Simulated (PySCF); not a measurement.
Gas-phase reaction: 6 C3H7 (n-propyl) → 5 C2H6 + 2 C4H6 (cyclic)

Energies from PySCF, thermal terms from the rigid-rotor harmonic-oscillator model, ideal gas at 1 bar. Table values come from the NASA 1993 polynomials. † marks an energy on the PBE0/def2-TZVP geometry and frequencies; other levels use their own. 6-31G* has spherical d functions here. Open shells (unrestricted): C3H7 (n-propyl) (multiplicity 2); the rest are closed-shell singlets. B3LYP is the form with VWN-RPA correlation. No R ln 2 is added for the mirror-image form of C3H7 (n-propyl). The harmonic model lacks anharmonicity and excited electronic states, which grow with temperature; levels with a mode under 35 cm⁻¹ are left out. Internal rotation in C3H7 (n-propyl), C2H6 is treated as a harmonic vibration of one conformer, which makes the entropy rough. The table's entry may be an old estimate for C3H7 (n-propyl), C4H6 (cyclic) (not checked at source).

```json
[
 {"level": "table", "ΔH°(298 K), kJ": "-708.9", "minus table": "-", "ΔG°(1600 K), kJ": "-566.3"},
 {"level": "B3LYP/6-31G*", "ΔH°(298 K), kJ": "-673.5", "minus table": "35.4", "ΔG°(1600 K), kJ": "-506.3"},
 {"level": "M06-2X/def2-TZVP†", "ΔH°(298 K), kJ": "-690.8", "minus table": "18.1", "ΔG°(1600 K), kJ": "-512.3"},
 {"level": "PBE/def2-SVP", "ΔH°(298 K), kJ": "-693.2", "minus table": "15.7", "ΔG°(1600 K), kJ": "-526.4"},
 {"level": "PBE/def2-TZVP†", "ΔH°(298 K), kJ": "-683.6", "minus table": "25.3", "ΔG°(1600 K), kJ": "-505.2"},
 {"level": "PBE0/def2-TZVP", "ΔH°(298 K), kJ": "-643.8", "minus table": "65.1", "ΔG°(1600 K), kJ": "-465.4"},
 {"level": "ωB97M-V/def2-TZVP†", "ΔH°(298 K), kJ": "-699.5", "minus table": "9.4", "ΔG°(1600 K), kJ": "-521.1"}
]
```
